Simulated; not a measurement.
The input, for the program:

```yaml
crystal:
  periodic: [false, false, false]
  atoms:
    - {symbol: Si, position_ang: [0.000000, 0.000000, 0.000000]}
    - {symbol: N, position_ang: [0.000000, 0.000000, 1.712000]}
basis:
  gaussian: {orbitals: "6-31++G**"}
magnetization: {spin_polarized: true, initial_magnetization: 1}
correlation: {method: ccsd, electrons: all}
```

```sh
$ dft run in.yaml --threads 1 --pin off --events-out ev --progress --plain --max-ram 2393MiB
```

Question: Roughly how long does this take on 1 thread of Arm Neoverse V2, shared host, and how much host memory?

Answer: 13 s wall and 0.17 GiB.

```
362 factors; integrals over basis functions are off by at most 1.3e-3 eV
mean field evaluation 1: about -9332.7695 eV, gradient 3.3e1 eV
mean field evaluation 2: about -9332.7904 eV, gradient 3.3e1 eV
mean field evaluation 4: about -9339.2224 eV, gradient 3.7e0 eV
mean field evaluation 8: about -9339.8724 eV, gradient 1.5e0 eV
mean field evaluation 16: about -9340.3393 eV, gradient 2.4e-1 eV
mean field evaluation 32: about -9340.7640 eV, gradient 1.4e-1 eV
mean field evaluation 64: about -9339.8768 eV, gradient 1.5e0 eV
mean field evaluation 96: about -9340.3398 eV, gradient 2.2e-6 eV
mean field evaluation 128: about -9340.3398 eV, gradient 2.8e-6 eV
mean field evaluation 160: about -9337.2062 eV, gradient 2.1e1 eV
...
mean field evaluation 1056: about -9338.0340 eV, gradient 9.4e0 eV
mean field evaluation 1088: about -9340.1640 eV, gradient 4.4e0 eV
mean field evaluation 1120: about -9340.0988 eV, gradient 2.7e0 eV
mean field evaluation 1152: about -9340.3219 eV, gradient 1.7e-1 eV
mean field evaluation 1184: about -9336.4299 eV, gradient 1.1e1 eV
mean field evaluation 1216: about -9330.5909 eV, gradient 2.3e1 eV
mean field evaluation 1248: about -9336.2252 eV, gradient 6.9e0 eV
mean field evaluation 1280: about -9337.9703 eV, gradient 3.6e-2 eV
mean field evaluation 1312: about -9340.2799 eV, gradient 5.2e-1 eV
mean field -9340.76688897 eV, -343.2668517704 hartree, gradient 2.5e-6 eV, S^2 1.320023; 20 other end points of the search recorded, 0 dependent functions left out
determinant -9340.76688897 eV, -343.2668517704 hartree, with singles and doubles -9347.19410923 eV, -343.5030477586 hartree
determinant -9340.33975245 eV, -343.2511547928 hartree, with singles and doubles -9347.03560819 eV, -343.4972229528 hartree
determinant -9340.32421290 eV, -343.2505837251 hartree, with singles and doubles -9347.17474661 eV, -343.5023361952 hartree
determinant -9338.56356405 eV, -343.1858810730 hartree, with singles and doubles -9343.99619886 eV, -343.3855267201 hartree
determinant -9337.97058837 eV, -343.1640896188 hartree, with singles and doubles -9343.62260133 eV, -343.3717972641 hartree
determinant -9337.94225198 eV, -343.1630482757 hartree, with singles and doubles -9343.87386091 eV, -343.3810308833 hartree
determinant -9337.60307179 eV, -343.1505836335 hartree, with singles and doubles -9343.50279963 eV, -343.3673946329 hartree
determinant -9337.46135621 eV, -343.1453756822 hartree, with singles and doubles -9343.30639800 eV, -343.3601770060 hartree
determinant -9340.76688897 eV, -343.2668517704 hartree, with singles and doubles -9347.23005644 eV, -343.5043687940 hartree
determinant -9340.33975245 eV, -343.2511547928 hartree, with singles and doubles -9347.08585183 eV, -343.4990693724 hartree
determinant -9340.32421290 eV, -343.2505837251 hartree, with singles and doubles -9347.19551025 eV, -343.5030992451 hartree
reference -9340.32421290 eV, -343.2505837251 hartree; 11, 10 occupied and 31, 32 virtual orbitals, 362 factors
second order -5.71788582 eV of doubles, -0.00000000 eV of singles
cycle   1  -6.87129341 eV  change    3.9e-6 eV  update   2.8e-6
WARN: the results are in doubt because among natural orbitals full CI differs from the method by -0.122 eV
Total energy: -9347.19550632 eV, -343.5030991005 hartree
In doubt: among natural orbitals full CI differs from the method by -0.122 eV
```
